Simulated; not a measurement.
## One arrangement of a pair

The pair of NH₃ (SMILES N, atoms 1–4) and OCS (SMILES O=C=S, atoms 5–7), both closed shells, in one local arrangement (a lower one may exist), relaxed at PBE0-D4/def2-TZVP:

```json
{"atom": "N1", "x (Å)": "-0.0030", "y (Å)": "-0.0305", "z (Å)": "-1.2074"}
{"atom": "H2", "x (Å)": "-0.8883", "y (Å)": "0.1923", "z (Å)": "-1.6454"}
{"atom": "H3", "x (Å)": "0.6493", "y (Å)": "0.7005", "z (Å)": "-1.4634"}
{"atom": "H4", "x (Å)": "0.3290", "y (Å)": "-0.8890", "z (Å)": "-1.6292"}
{"atom": "O5", "x (Å)": "0.7815", "y (Å)": "0.9854", "z (Å)": "1.7667"}
{"atom": "C6", "x (Å)": "0.0549", "y (Å)": "0.1097", "z (Å)": "1.9442"}
{"atom": "S7", "x (Å)": "-0.9234", "y (Å)": "-1.0682", "z (Å)": "2.2345"}
```

Computed with an electronic-structure code (basis: def2-TZVPPD, with def2-QZVPPD for the basis limit); correlated methods freeze the cores. B3LYP uses VWN-RPA correlation. Extrapolation: Hartree–Fock as exp(−7.88 √X), correlation as X^−2.97. Interaction energies count from these two fragments, frozen as in the pair, with the counterpoise correction; negative means bound.

(1) What is the interaction energy by CCSD(T) at an estimated basis limit (MP2 extrapolated from triple and quadruple zeta, plus CCSD(T) − MP2 in triple zeta)? (An estimate is asked for; the value comes from the calculation.)

(2) Which atoms make the shortest contact between the fragments?

The T1 diagnostic stays at or below 0.021.

Answers

(1) Computed: -1.74 kcal/mol. Hartree–Fock alone gives -0.34 kcal/mol at the basis limit. It counts from the two fragments frozen as in the pair.

The same quantity by other methods in triple zeta, and each one's difference from that estimate:
```json
{"method": "PBE-D4", "E_int (kcal/mol)": "-1.83", "difference": "-0.08"}
{"method": "revPBE-D4", "E_int (kcal/mol)": "-1.55", "difference": "0.19"}
{"method": "BLYP-D4", "E_int (kcal/mol)": "-1.60", "difference": "0.14"}
{"method": "r2SCAN-D4", "E_int (kcal/mol)": "-1.69", "difference": "0.06"}
{"method": "B97M-V", "E_int (kcal/mol)": "-1.75", "difference": "-0.01"}
{"method": "PBE0-D4", "E_int (kcal/mol)": "-1.83", "difference": "-0.09"}
{"method": "B3LYP-D4", "E_int (kcal/mol)": "-1.80", "difference": "-0.06"}
{"method": "HSE06-D4", "E_int (kcal/mol)": "-1.82", "difference": "-0.07"}
{"method": "wB97X-V", "E_int (kcal/mol)": "-1.83", "difference": "-0.09"}
{"method": "wB97M-V", "E_int (kcal/mol)": "-1.84", "difference": "-0.10"}
{"method": "B2PLYP", "E_int (kcal/mol)": "-0.89", "difference": "0.85"}
{"method": "HF", "E_int (kcal/mol)": "-0.34", "difference": "1.40"}
{"method": "MP2", "E_int (kcal/mol)": "-1.50", "difference": "0.24"}
{"method": "CCSD", "E_int (kcal/mol)": "-1.30", "difference": "0.44"}
{"method": "CCSD(T)", "E_int (kcal/mol)": "-1.50", "difference": "0.24"}
```
Differences are method less estimate.

(2) N1 and C6, 3.16 Å apart.

Basis-set superposition shift (counterpoise-corrected less uncorrected): CCSD(T) 0.41; MP2 0.41; HF 0.07; PBE0-D4 0.11; wB97M-V 0.13 kcal/mol.

For scale, one of the runs: CCSD(T)/def2-TZVPPD, 216 basis functions, launched by `dft run in.yaml --threads 4 --pin off --events-out ev --progress --plain --max-ram 9574MiB`. Hardware: 4 CPU threads of an Intel Xeon 6975P-C, shared host. Wall time 14 s; peak host memory 3.4 GiB.
